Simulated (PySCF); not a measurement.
# Mayer bond orders and bond lengths

Compound: methyl propiolate, C₄H₄O₂.
SMILES with atom numbers: `[CH:1]#[C:2][C:3](=[O:4])[O:5][CH3:6]` (hydrogens: H7 on C1; H8, H9, H10 on C6)

Geometry (GFN2-xTB, Å), atoms numbered from 1 in this order:
```xyz
10
C4H4O2 angstrom
C      2.8819    0.2884   -0.0649
C      1.6920    0.3547    0.0710
C      0.2681    0.5300    0.2361
O     -0.2783    1.5994    0.3056
O     -0.3570   -0.6513    0.2993
C     -1.7660   -0.5880    0.4566
H      3.9227    0.2081   -0.1840
H     -2.2161   -0.0466   -0.3785
H     -2.1164   -1.6163    0.4794
H     -2.0220   -0.0736    1.3856
```

Bond orders from the PBE0/pcSseg-1 density (PySCF). Isolated species at its GFN2-xTB geometry (one conformer only).

Problem. Where do the orders between heavy atoms depart from those drawn in the SMILES?

Solution. The largest departure is 0.608, at C1–C2 (drawn triple, 2.392). Drawn single, order above 1.12: C3–O5 (1.127). Drawn single, order below 0.88: O5–C6 (0.859). Drawn double or triple, more than 0.30 short of the drawn order: C1–C2 (2.392).

Problem. Give the Mayer order of every bond between heavy atoms, beside its length.

Solution. 
```json
{"bond": "C1–C2", "drawn as": "triple", "length (Å)": "1.199", "Mayer order": "2.392"}
{"bond": "C2–C3", "drawn as": "single", "length (Å)": "1.444", "Mayer order": "0.953"}
{"bond": "C3–O4", "drawn as": "double", "length (Å)": "1.203", "Mayer order": "1.923"}
{"bond": "C3–O5", "drawn as": "single", "length (Å)": "1.338", "Mayer order": "1.127"}
{"bond": "O5–C6", "drawn as": "single", "length (Å)": "1.419", "Mayer order": "0.859"}
```

By pair of heavy elements: C–C: lowest C2–C3 (0.953, 1.444 Å), highest C1–C2 (2.392, 1.199 Å). C–O: lowest O5–C6 (0.859, 1.419 Å), highest C3–O4 (1.923, 1.203 Å).

Problem. And the bonds to hydrogen?

Solution. C–H: 0.96 to 1.12 (4 bonds).

Problem. Sum the orders of all bonds at each heavy atom with more than one neighbour and set the sums beside the valence in the SMILES.

Solution. C1 3.510 (drawn 4), C2 3.345 (drawn 4), C3 4.003 (drawn 4), O5 1.986 (drawn 2), C6 3.747 (drawn 4). Orders between atoms that aren't bonded are not in these sums.

Mayer orders depend on the basis set.

Run time: the PBE0/pcSseg-1 NMR shielding run behind this (10 atoms in its input) took 8.1 s on one thread (processor not recorded).
